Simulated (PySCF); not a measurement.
# C4H6O (SMILES C=COC=C) at 6 levels

Aim: a comparison of 6 runs (HF/STO-3G, HF/3-21G, HF/6-31G, B3LYP/6-31G*, B3LYP/def2-SVP, MP2/def2-SVPD) of C4H6O. The job is set up through a Python script.

The calculation is run with PySCF 2.14.0.

## 1. The structure to begin with

C4H6O: 11 atoms, total charge 0, spin state singlet. As SMILES, `C=COC=C`. The shape is that of a PBE0-D4/def2-TZVP optimisation. This is one conformer, not always the lowest.

Bond lengths: C1–C2 1.326 Å, C2–O3 1.356 Å, O3–C4 1.361 Å, C4–C5 1.322 Å, C1–H6 1.082 Å, C1–H7 1.081 Å, C2–H8 1.084 Å, C4–H9 1.087 Å, C5–H10 1.083 Å, C5–H11 1.081 Å. Some angles: C1–C2–O3 127.2°, C2–O3–C4 118.1°, O3–C4–C5 121.8°, C1–C2–H8 122.6°, O3–C2–H8 110.2°, C2–C1–H6 123.1°, C2–C1–H7 118.8°, O3–C4–H9 114.6°, C5–C4–H9 123.6°, C4–C5–H10 121.4°.

## 2. Energy and gradient at HF/STO-3G (run 1)

geometry.xyz

```xyz
11

C     -0.560150     1.374220     1.162160
C     -0.985810     0.122900     1.051000
O     -0.508650    -0.834390     0.217800
C      0.249700    -0.441100    -0.841770
C      1.205150    -1.208700    -1.336880
H      0.269950     1.769030     0.591660
H     -1.047570     2.029340     1.870310
H     -1.788200    -0.277460     1.659390
H     -0.031470     0.518490    -1.267840
H      1.463400    -2.155000    -0.878990
H      1.733670    -0.897320    -2.226850
```

input.py

```python
import pyscf.grad
from pyscf import gto

mol = gto.Mole()
mol.atom = 'geometry.xyz'
mol.max_memory = 1860
mol.verbose = 4
mol.basis = 'sto-3g'
mol.spin = 0
mol.charge = 0
mol.build()

myscf = mol.RHF()
myscf.conv_tol = 1e-10
myscf.kernel()
if not myscf.converged:
    myscf = myscf.newton().run(myscf.mo_coeff, myscf.mo_occ)

etot = myscf.e_tot
print('E(%s) = %.9f' % ('HF', etot))
grad = myscf.Gradients().kernel()
dip = myscf.dip_moment()
pop, q = myscf.mulliken_pop()
```

Started as:

```
OMP_NUM_THREADS=1 python input.py
```

Log:

```text
PySCF version 2.14.0

[... 65 lines left out ...]
converged SCF energy = -226.853879268014
[... 12 lines left out ...]
Dipole moment(X, Y, Z, Debye): -0.03116,  0.82129, -0.19117
[... 43 lines left out ...]
charge of   10H =      0.06823
```

Run time: 4.2 s. Hardware: 1 thread of Intel Xeon at 2.50GHz (Skylake/Cascade Lake), shared host; peak memory 0.12 GiB.

## 3. Energy and forces at HF/3-21G (run 2)

input.py

```python
from pyscf import gto

molecule = gto.Mole()
molecule.atom = [
    ('C', (-0.560150, 1.374220, 1.162160)),
    ('C', (-0.985810, 0.122900, 1.051000)),
    ('O', (-0.508650, -0.834390, 0.217800)),
    ('C', (0.249700, -0.441100, -0.841770)),
    ('C', (1.205150, -1.208700, -1.336880)),
    ('H', (0.269950, 1.769030, 0.591660)),
    ('H', (-1.047570, 2.029340, 1.870310)),
    ('H', (-1.788200, -0.277460, 1.659390)),
    ('H', (-0.031470, 0.518490, -1.267840)),
    ('H', (1.463400, -2.155000, -0.878990)),
    ('H', (1.733670, -0.897320, -2.226850)),
]
molecule.max_memory = 1860
molecule.spin = 0
molecule.charge = 0
molecule.basis = '3-21g'
molecule.verbose = 4
molecule.build()

calc0 = molecule.RHF()
calc0.conv_tol = 1e-10
calc0.kernel()
if not calc0.converged:
    calc0 = calc0.newton().run(calc0.mo_coeff, calc0.mo_occ)

e_tot = calc0.e_tot
print('Final energy', e_tot)
grad = calc0.nuc_grad_method().kernel()
calc0.analyze()
```

Started as:

```
OMP_NUM_THREADS=1 python input.py
```

Log:

```text
PySCF version 2.14.0

[... 83 lines left out ...]
One-electron Energy =                 -630.886319599785566
[... 13 lines left out ...]
MO #9   energy= -0.853677014202173 occ= 2
[... 11 lines left out ...]
MO #21  energy= 0.21456990454254   occ= 0
[... 11 lines left out ...]
MO #33  energy= 0.906561132312527  occ= 0
[... 11 lines left out ...]
MO #45  energy= 1.35366746728106   occ= 0
[... 11 lines left out ...]
MO #57  energy= 3.60208467295318   occ= 0
[... 71 lines left out ...]
Dipole moment(X, Y, Z, Debye):  0.00881,  1.17854, -0.20408
```

Wall time 4.8 s (1 thread of Intel Xeon at 2.50GHz (Skylake/Cascade Lake), shared host); peak memory 0.13 GiB.

Runs 3 to 5 aren't shown in full; the table further down has their settings and results.

## 4. Energy and gradient at MP2/def2-SVPD (run 6)

calc.py

```python
import pyscf.grad
from pyscf import gto, mp

system = gto.Mole()
system.atom = '''
C     -0.560150     1.374220     1.162160
C     -0.985810     0.122900     1.051000
O     -0.508650    -0.834390     0.217800
C      0.249700    -0.441100    -0.841770
C      1.205150    -1.208700    -1.336880
H      0.269950     1.769030     0.591660
H     -1.047570     2.029340     1.870310
H     -1.788200    -0.277460     1.659390
H     -0.031470     0.518490    -1.267840
H      1.463400    -2.155000    -0.878990
H      1.733670    -0.897320    -2.226850
'''
system.spin = 0
system.basis = 'def2-svpd'
system.charge = 0
system.max_memory = 1860
system.verbose = 3
system.build()

mf = system.RHF()
mf.conv_tol = 1e-10
mf.kernel()
if not mf.converged:
    mf = mf.newton().run(mf.mo_coeff, mf.mo_occ)

pt = mp.MP2(mf, frozen=5).run()
etot = pt.e_tot
print('E = %.10f Eh' % etot)
grad = pt.Gradients().kernel()
mf.analyze()
```

Started as:

```
OMP_NUM_THREADS=1 python calc.py
```

Log:

```text
converged SCF energy = -229.60341774969
[... 32 lines left out ...]
MO #21  energy= 0.119466620740646  occ= 0
[... 25 lines left out ...]
MO #47  energy= 0.438749471888633  occ= 0
[... 25 lines left out ...]
MO #73  energy= 0.747035834953535  occ= 0
[... 25 lines left out ...]
MO #99  energy= 1.3957346004935    occ= 0
[... 25 lines left out ...]
MO #125 energy= 2.32558378084387   occ= 0
[... 25 lines left out ...]
MO #151 energy= 4.1508951434989    occ= 0
[... 12 lines left out ...]
Dipole moment(X, Y, Z, Debye): -0.02019,  0.87921, -0.11992
```

It took 2.3 min on 1 thread of Intel Xeon at 2.50GHz (Skylake/Cascade Lake), shared host; peak memory 1.8 GiB.

## 5. The series

```
run                               level  integration grid  frozen core orbitals  energy (Eh)  dipole moment (D) of the reference  HOMO energy (eV)  LUMO energy (eV)  wall time
  1                           HF/STO-3G                 –                     –  -226.853879                                0.84             -7.09              8.15      4.2 s
  2                            HF/3-21G                 –                     –  -228.486767                                1.20             -9.09              4.67      4.8 s
  3                            HF/6-31G                 –                     –  -229.663971                                1.35             -9.13              4.48      9.6 s
  4  B3LYP/6-31G* (spherical functions)                 5                     –  -231.191473                                0.76             -6.11              0.37       65 s
  5                      B3LYP/def2-SVP                 5                     –  -231.029274                                0.76             -6.36              0.03       75 s
  6                       MP2/def2-SVPD                 –                     5  -230.348007                                0.89             -9.32              2.74    2.3 min
```

## 6. Results

| quantity | value |
| --- | --- |
| run 6: total energy | -230.34801 Eh |
| run 6: dipole moment (Hartree–Fock density) | 0.89 D |
| run 6: HOMO energy (Hartree–Fock orbitals) | -9.32 eV |
| run 6: LUMO energy (Hartree–Fock orbitals) | 2.74 eV |
| run 6: HOMO–LUMO gap (Hartree–Fock orbitals) | 12.06 eV |
| run 6: correlation energy (5 core orbitals frozen) | -744.6 mEh |
| run 6: largest force on an atom | 0.967 eV/Å |

Over runs 1, 2, 3, 4, 5 the dipole moment (its size) runs from 0.76 D (B3LYP/def2-SVP) to 1.35 D (HF/6-31G). The two ends differ in method and basis. Over runs 1, 2, 3, 4, 5 the HOMO–LUMO gap runs from 6.40 eV (B3LYP/def2-SVP) to 15.24 eV (HF/STO-3G). In run 1 the basis is minimal, so the values are rough. All runs together took 5 min, the longest 2.3 min.
